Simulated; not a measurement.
# Nudged elastic band run: CH5OSi, charge +1

Input:

```yaml
crystal:
  periodic: [false, false, false]
  atoms:
    - { symbol: O, position_ang: [-1.257606, 0.210677, -1.338569] }
    - { symbol: C, position_ang: [-0.204347, 0.578698, -0.693345] }
    - { symbol: Si, position_ang: [0.631994, -0.313209, 0.854728] }
    - { symbol: H, position_ang: [-1.738797, -0.610552, -1.06133] }
    - { symbol: H, position_ang: [0.206428, 1.497998, -1.121121] }
    - { symbol: H, position_ang: [0.59476, 0.75246, 1.89696] }
    - { symbol: H, position_ang: [2.000278, -0.617965, 0.346054] }
    - { symbol: H, position_ang: [-0.232719, -1.498107, 1.116613] }
total_charge: 1
basis:
  gaussian: { orbitals: "6-31G" }
hamiltonian:
  xc: b3lyp
  dispersion: d4
neb:
  order_check: false
  images: 7
  f_tol: 0.05
  max_iterations: 60
  final_atoms:
    - { symbol: O, position_ang: [-1.32486357, -0.21844808, -1.02855822] }
    - { symbol: C, position_ang: [-0.2764151, 0.39416432, -0.59585278] }
    - { symbol: Si, position_ang: [0.70492179, -0.33473606, 0.94189705] }
    - { symbol: H, position_ang: [-1.83460809, 0.13225874, -1.80530823] }
    - { symbol: H, position_ang: [0.02680975, 1.31239608, -1.11744191] }
    - { symbol: H, position_ang: [0.67192696, 0.8162968, 1.89333537] }
    - { symbol: H, position_ang: [2.06235127, -0.5470373, 0.35498555] }
    - { symbol: H, position_ang: [-0.030132, -1.55489449, 1.35693316] }
  initial_path:
    images:
      - { positions_ang: [[-1.257606, 0.210677, -1.338569], [-0.204347, 0.578698, -0.693345], [0.631994, -0.313209, 0.854728], [-1.738797, -0.610552, -1.06133], [0.206428, 1.497998, -1.121121], [0.59476, 0.75246, 1.89696], [2.000278, -0.617965, 0.346054], [-0.232719, -1.498107, 1.116613]] }
      - { positions_ang: [[-1.21838728, 0.12219725, -1.34105475], [-0.1977246, 0.52894846, -0.69430821], [0.64851025, -0.31900096, 0.86432291], [-1.81066067, -0.44017369, -1.06751205], [0.18713745, 1.45935297, -1.12017153], [0.55316975, 0.74712932, 1.88495944], [2.01695607, -0.5760658, 0.36000861], [-0.17900996, -1.52238755, 1.11374558]] }
      - { positions_ang: [[-1.17916856, 0.0337175, -1.3435405], [-0.1911022, 0.47919893, -0.69527142], [0.66502649, -0.32479292, 0.87391782], [-1.88252434, -0.26979539, -1.0736941], [0.16784689, 1.42070794, -1.11922206], [0.51157951, 0.74179864, 1.87295888], [2.03363414, -0.53416659, 0.37396323], [-0.12530093, -1.54666811, 1.11087816]] }
      - { positions_ang: [[-1.13994984, -0.05476224, -1.34602624], [-0.1844798, 0.42944939, -0.69623463], [0.68154274, -0.33058488, 0.88351272], [-1.95438801, -0.09941708, -1.07987615], [0.14855634, 1.38206291, -1.11827259], [0.46998926, 0.73646796, 1.86095831], [2.05031221, -0.49226739, 0.38791784], [-0.07159189, -1.57094866, 1.10801074]] }
      - { positions_ang: [[-1.10073112, -0.14324199, -1.34851199], [-0.1778574, 0.37969985, -0.69719784], [0.69805899, -0.33637684, 0.89310763], [-2.02625168, 0.07096122, -1.08605821], [0.12926578, 1.34341788, -1.11732313], [0.42839901, 0.73113728, 1.84895775], [2.06699027, -0.45036819, 0.40187245], [-0.01788286, -1.59522922, 1.10514332]] }
      - { positions_ang: [[-1.15676423, -0.16204351, -1.26852355], [-0.20249683, 0.38331597, -0.67186157], [0.69977469, -0.33596664, 0.90530499], [-1.97834078, 0.0862856, -1.26587071], [0.10365177, 1.33566243, -1.11735282], [0.489281, 0.75242716, 1.86005216], [2.06583052, -0.47453547, 0.39015073], [-0.02094514, -1.58514554, 1.16809078]] }
      - { positions_ang: [[-1.21279734, -0.18084504, -1.1885351], [-0.22713625, 0.38693209, -0.64652531], [0.70149039, -0.33555645, 0.91750234], [-1.93042989, 0.10160998, -1.44568322], [0.07803777, 1.32790698, -1.11738252], [0.55016299, 0.77371704, 1.87114656], [2.06467077, -0.49870275, 0.378429], [-0.02400743, -1.57506185, 1.23103824]] }
      - { positions_ang: [[-1.26883046, -0.19964656, -1.10854666], [-0.25177568, 0.3905482, -0.62118904], [0.70320609, -0.33514625, 0.9296997], [-1.88251899, 0.11693436, -1.62549573], [0.05242376, 1.32015153, -1.11741221], [0.61104498, 0.79500692, 1.88224097], [2.06351102, -0.52287002, 0.36670728], [-0.02706972, -1.56497817, 1.2939857]] }
      - { positions_ang: [[-1.32486357, -0.21844808, -1.02855822], [-0.2764151, 0.39416432, -0.59585278], [0.70492179, -0.33473606, 0.94189705], [-1.83460809, 0.13225874, -1.80530823], [0.02680975, 1.31239608, -1.11744191], [0.67192696, 0.8162968, 1.89333537], [2.06235127, -0.5470373, 0.35498555], [-0.030132, -1.55489449, 1.35693316]] }
```

Command:

```bash
$ dft run input.yaml --threads 1 --pin off --max-ram 2048MiB --backend cpu --events-out ev --progress --plain --runs-dir out
```

Output, in part (warnings, iteration lines, the closing report on the highest movable image, with atoms numbered from 0; the dipole of an ion depends on the origin):

```
NEB end point (image 0): max|allowed force component| = 5.136e-3 eV/Å (the criterion of neb.relax_end_points is 1.000e-2)
NEB end point (image 8): max|allowed force component| = 3.008e-3 eV/Å (the criterion of neb.relax_end_points is 1.000e-2)
NEB iter   1: max|band force component| = 1.292e1 eV/Å  barrier→ = 1.5548 eV  barrier← = 1.5522 eV  Δτ_max = 0.1923 Å  (205 SCF iters)
NEB iter   2: max|band force component| = 1.834e0 eV/Å  barrier→ = 1.0667 eV  barrier← = 1.0642 eV  Δτ_max = 0.1940 Å  (201 SCF iters)
NEB iter   3: max|band force component| = 2.727e0 eV/Å  barrier→ = 1.1379 eV  barrier← = 1.1354 eV  Δτ_max = 0.1003 Å  (206 SCF iters)
NEB iter   4: max|band force component| = 1.704e0 eV/Å  barrier→ = 0.9578 eV  barrier← = 0.9553 eV  Δτ_max = 0.0673 Å  (188 SCF iters)
NEB iter   5: max|band force component| = 1.018e0 eV/Å  barrier→ = 0.8779 eV  barrier← = 0.8753 eV  Δτ_max = 0.0989 Å  (187 SCF iters)
NEB iter   6: max|band force component| = 5.379e-1 eV/Å  barrier→ = 0.8018 eV  barrier← = 0.7993 eV  Δτ_max = 0.0968 Å  (182 SCF iters)
NEB iter   7: max|band force component| = 5.414e-1 eV/Å  barrier→ = 0.7425 eV  barrier← = 0.7400 eV  Δτ_max = 0.0851 Å  (182 SCF iters)
NEB iter   8: max|band force component| = 5.334e-1 eV/Å  barrier→ = 0.7211 eV  barrier← = 0.7186 eV  CI = image 4  Δτ_max = 0.1004 Å  (185 SCF iters)
NEB iter   9: max|band force component| = 6.979e-1 eV/Å  barrier→ = 0.7736 eV  barrier← = 0.7711 eV  CI = image 4  Δτ_max = 0.0497 Å  (186 SCF iters)
NEB iter  10: max|band force component| = 3.637e-1 eV/Å  barrier→ = 0.7567 eV  barrier← = 0.7542 eV  CI = image 4  Δτ_max = 0.0287 Å  (165 SCF iters)
NEB iter  11: max|band force component| = 1.040e-1 eV/Å  barrier→ = 0.7508 eV  barrier← = 0.7483 eV  CI = image 4  Δτ_max = 0.0118 Å  (166 SCF iters)
NEB iter  12: max|band force component| = 4.899e-2 eV/Å  barrier→ = 0.7499 eV  barrier← = 0.7474 eV  CI = image 4  Δτ_max = 0.0062 Å  (156 SCF iters)
NEB iter  13: max|band force component| = 6.930e-2 eV/Å  barrier→ = 0.7495 eV  barrier← = 0.7470 eV  CI = image 4  Δτ_max = 0.0127 Å  (22 SCF iters)
NEB iter  14: max|band force component| = 4.149e-2 eV/Å  barrier→ = 0.7491 eV  barrier← = 0.7466 eV  CI = image 4  Δτ_max = 0.0111 Å  (301 SCF iters)
NEB iter  15: max|band force component| = 6.373e-2 eV/Å  barrier→ = 0.7487 eV  barrier← = 0.7462 eV  CI = image 4  Δτ_max = 0.0199 Å  (23 SCF iters)
NEB iter  16: max|band force component| = 6.201e-2 eV/Å  barrier→ = 0.7484 eV  barrier← = 0.7459 eV  CI = image 4  Δτ_max = 0.0236 Å  (173 SCF iters)
NEB iter  17: max|band force component| = 1.993e-1 eV/Å  barrier→ = 0.7487 eV  barrier← = 0.7462 eV  CI = image 4  Δτ_max = 0.0118 Å  (174 SCF iters)
NEB iter  18: max|band force component| = 9.284e-2 eV/Å  barrier→ = 0.7482 eV  barrier← = 0.7457 eV  CI = image 4  Δτ_max = 0.0071 Å  (166 SCF iters)
NEB iter  19: max|band force component| = 2.595e-2 eV/Å  barrier→ = 0.7481 eV  barrier← = 0.7456 eV  CI = image 4  Δτ_max = 0.0000 Å  (312 SCF iters)
Total energy: -11031.43871862 eV, -405.3978955315 hartree
Atom 0 at    -1.271673     0.063381    -1.148227 Å, force    -0.003059     0.004578     0.007745 eV/Å
Atom 1 at    -0.207086     0.507820    -0.628523 Å, force    -0.004940    -0.000803    -0.005748 eV/Å
Atom 2 at     0.710929    -0.339898     0.898258 Å, force    -0.000914     0.000589    -0.001979 eV/Å
Atom 3 at    -2.095482    -0.275569    -1.527579 Å, force     0.004681    -0.003073    -0.004127 eV/Å
Atom 4 at     0.179692     1.424761    -1.099887 Å, force     0.000691     0.000416     0.001343 eV/Å
Atom 5 at     0.655759     0.742226     1.927100 Å, force     0.002421    -0.001405    -0.000657 eV/Å
Atom 6 at     2.087542    -0.553107     0.361262 Å, force     0.001502    -0.000703     0.002069 eV/Å
Atom 7 at    -0.059690    -1.569614     1.217585 Å, force    -0.000380     0.000401     0.001354 eV/Å
Dipole moment:    -0.439638     0.128221    -0.472686 e Å
```

It converged. The band force fell under the threshold earlier too, but the program's further tests of the path sent the band on. A vibrational analysis at the climbing image gives one clearly imaginary mode, 1034i cm⁻¹: a first-order saddle point. Limits of this set-up: no polarisation functions.

Final band (atoms are numbered from 1 in the order of the input):

```json
{"image": "0", "path coordinate (Å)": "0.00", "energy (eV)": "0.00", "angle H4–O1–C2 (°)": "120"}
{"image": "1", "path coordinate (Å)": "0.24", "energy (eV)": "0.02", "angle H4–O1–C2 (°)": "122"}
{"image": "2", "path coordinate (Å)": "0.47", "energy (eV)": "0.11", "angle H4–O1–C2 (°)": "130"}
{"image": "3", "path coordinate (Å)": "0.71", "energy (eV)": "0.47", "angle H4–O1–C2 (°)": "152"}
{"image": "4", "path coordinate (Å)": "0.95", "energy (eV)": "0.75", "angle H4–O1–C2 (°)": "179"}
{"image": "5", "path coordinate (Å)": "1.16", "energy (eV)": "0.53", "angle H4–O1–C2 (°)": "157"}
{"image": "6", "path coordinate (Å)": "1.36", "energy (eV)": "0.18", "angle H4–O1–C2 (°)": "136"}
{"image": "7", "path coordinate (Å)": "1.57", "energy (eV)": "0.02", "angle H4–O1–C2 (°)": "124"}
{"image": "8", "path coordinate (Å)": "1.77", "energy (eV)": "0.00", "angle H4–O1–C2 (°)": "121"}
```

Time of the run: 2.6 min on 1 thread of Arm Neoverse V2, on a shared host, peak memory 0.095 GiB.
